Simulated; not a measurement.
**Lattice constants (Å) in related cells**

A. AlP (zinc blende, F-43m)
B. GaP (zinc blende, F-43m)
C. AlAs (zinc blende, F-43m)
D. GaAs (zinc blende, F-43m)

Computed with an electronic-structure code (plane waves, PAW), the program's default PAW set. Each column's cells are at rest at that level. Cells are local rest points, mostly with their start's symmetry. Distinct lengths of the conventional cell; for sheets those of the run's cell.

```
cell    PBE
----  -----
A     5.507
B     5.505
C     5.728
D     5.746
```

With PBE the first length is lowest for B and highest for D.

The program is a code for electronic structure.
